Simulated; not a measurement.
Species: C, charge 0, triplet.

Property: first ionisation energy (C+ (doublet) against C (triplet)), in eV. Open shells are spin-unrestricted; no spin-orbit coupling. CBS(X,Y): correlation extrapolated as X^-3, Hartree-Fock from the larger set. A bracket is a step between two methods taken in the basis named. Functionals run without relativity, which enters their misses. Double hybrids freeze cores in their MP2 part. 'core' is core correlation in cc-pwCVTZ, 'X2C' scalar relativity in cc-pVTZ-DK, both at CCSD(T). Full CI freezes restricted core orbitals, also for open shells; the composite that ends in it estimates full CI at the basis-set limit.

Measured: 11.26 eV (NIST values in pymatgen's periodic table), between the lowest fine-structure levels.

Q: What does PBE/def2-TZVPD give here, and how do the other levels compare?

A: PBE gives 11.53 eV, 0.27 eV above it. Errors of the others: B3LYP/def2-TZVPD 0.28; PBE0/def2-TZVPD 0.25; wB97M-V/def2-TZVPD 0.04; B2PLYP/def2-TZVPD 0.08; CCSD(T)/CBS(aug-cc-pVTZ,aug-cc-pVQZ) + core + X2C -0.01; CCSD(T)/CBS(aug-cc-pVTZ,aug-cc-pVQZ) + [FCI - CCSD(T)]/aug-cc-pVQZ + core + X2C -0.01 eV. Nearer than PBE: PBE0/def2-TZVPD, wB97M-V/def2-TZVPD, B2PLYP/def2-TZVPD, CCSD(T)/CBS(aug-cc-pVTZ,aug-cc-pVQZ) + core + X2C, CCSD(T)/CBS(aug-cc-pVTZ,aug-cc-pVQZ) + [FCI - CCSD(T)]/aug-cc-pVQZ + core + X2C.
